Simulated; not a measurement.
We consider CsCl-type TlCl, described by PBE-D4 (plane waves, PAW).

Run with plane-wave cutoff 500 eV, 8×8×8 k mesh, gaussian smearing 0.02 eV, scalar-relativistic PAW data made under PBE.

Cell (relaxed at this level; an interatomic distance lies near a switch of the D4 dispersion term, which can move the relaxed cell and with it the gap):

```
CELL_PARAMETERS angstrom
      3.95027     0.00000     0.00000
      0.00000     3.95027     0.00000
      0.00000     0.00000     3.95027
ATOMIC_POSITIONS crystal
  Tl 0.00000 0.00000 0.00000
  Cl 0.50000 0.50000 0.50000
```

**Question.** Estimate the band gap that the calculation returns.

**Answer.** 
- band gap: 2.28 eV (on the SCF k mesh)

Spin–orbit coupling is not included; with these elements it can move the gap by several tenths of an eV or more.

Computed values are for the static lattice.

Computing time: about 40 core-seconds (a rough figure).
